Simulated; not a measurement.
Cost and result for the atomization energy of `OC(S)SS` (9 atoms, 8 bonds).

```csv
atom,x (Å),y (Å),z (Å)
O1,0.470,1.029,0.607
C2,-0.179,0.565,-0.510
S3,0.914,-0.275,-1.697
S4,-1.562,-0.600,-0.150
S5,-0.659,-1.868,1.159
H6,0.884,0.264,1.033
H7,-0.672,1.414,-0.986
H8,1.817,0.721,-1.760
H9,-1.015,-1.250,2.304
```

Total charge 0; spin multiplicity 1. The geometry is a stationary point of PBE0-D4/def2-TZVP. It is one conformer, not always the lowest. Program: an electronic-structure code. All runs use 4 threads of an Arm Neoverse V2 on a shared host. Times are those of one run each, without the atoms' runs, and a repeat can differ threefold. Electronic energies, without spin–orbit coupling; frozen cores. CCSD(T)/CBS adds CCSD(T) − MP2 in def2-TZVPP to the MP2 limit, and its time is that of the two runs behind it. T1 = 0.013. B3LYP takes the VWN-RPA correlation (the form of Gaussian; ORCA's B3LYP/G). HSE06 is the plane-wave form, built on full-range PBE exchange.

CCSD(T)/CBS is a level of theory with its own doubt, some kJ/mol a heavy atom from the limit and from the frozen cores, so smaller differences don't rank the functionals.

```
                            level  functions  wall time  atomization (kJ/mol)  difference from CCSD(T)/CBS  per bond
           LDA (SPW92)/def2-TZVPP        244      1.3 s                3494.1                        578.6      72.3
  PBE-D4/def2-TZVPP (with forces)        244      2.6 s                3024.4                        108.9      13.6
              BHLYP-D4/def2-TZVPP        244      3.2 s                2759.4                       -156.1     -19.5
                 CCSD(T)/def2-SVP        102      3.5 s                2642.2                       -273.3     -34.2
              HSE06-D4/def2-TZVPP        244      3.7 s                2933.3                         17.8       2.2
B3LYP-D4/def2-TZVPP (with forces)        244      4.9 s                2894.3                        -21.2      -2.7
                B2PLYP/def2-TZVPP        244      5.5 s                2848.0                        -67.5      -8.4
              PBE-QIDH/def2-TZVPP        244        6 s                2879.5                        -36.0      -4.5
                B97M-V/def2-TZVPP        244        9 s                2938.6                         23.1       2.9
 ωB97M-V/def2-TZVPP (with forces)        244       12 s                2942.0                         26.5       3.3
                   MP2/def2-QZVPP        444       22 s                2941.6                         26.1       3.3
               CCSD(T)/def2-TZVPP        244    2.3 min                2801.1                       -114.4     -14.3
                CCSD(T)/CBS(def2)          –    2.7 min                2915.5                          0.0       0.0
```

From r2SCAN to r2SCAN0 (25 % exact exchange), in def2-TZVPP and without D4, the atomization energy moves by −78.5 kJ/mol: exact exchange takes away binding that semilocal exchange gives to molecules. The D4 term adds +45.4 kJ/mol with B3LYP and +23.5 kJ/mol with PBE0; it sums over pairs of atoms, weighted by their polarisabilities, and B3LYP, whose exchange is more repulsive, gets the larger term. Leaving LDA and LC-ωPBE aside and taking each functional with its dispersion term where it has one, the values spread over 265.1 kJ/mol, from BHLYP-D4 to PBE-D4. LDA lies +497.4 kJ/mol from PBE without D4, its usual overbinding.
